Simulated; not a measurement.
Equilibrium lattice constant a (Å) of solids drawn from the class of tetrahedrally bonded semiconductors and semimetals, at two levels: PBE (plane waves, PAW), and PBE0 (plane waves, PAW).

```
solid                                 PBE   PBE0  shift (%)
----------------------------------  -----  -----  ---------
zinc-blende ZnSe                    5.733  5.695      -0.66
zinc-blende InAs                    6.186  6.101      -1.37
zinc-blende BAs                     4.809  4.770      -0.81
zinc-blende CdTe                    6.618  6.557      -0.92
zinc-blende HgTe                    6.650  6.558      -1.38
zinc-blende AlAs                    5.728  5.680      -0.84
zinc-blende HgS (metastable phase)  5.991  5.919      -1.20
cubic BN                            3.625  3.597      -0.77
zinc-blende CuI                     6.079  6.088      +0.15
zinc-blende GaN (metastable phase)  4.548  4.497      -1.12
```

The shifts run from -1.38 % to +0.15 %, with a median of -0.88 %.

Of 10 rows, PBE0 is the larger in 1 and the smaller in 9.

The program's runs of these crystals have no spin polarisation.

Spin–orbit coupling is left out, also for the solids with elements from indium on (zinc-blende InAs, zinc-blende CdTe, zinc-blende HgTe, zinc-blende HgS, zinc-blende CuI); its size isn't shown.

Caveats: the gap of the solid is closed in this run (PBE: zinc-blende InAs). The program's density-functional and Hartree–Fock values are scalar-relativistic unless marked +SOC, with PAW data made under PBE.

The program is a quantum-chemistry and plane-wave code.
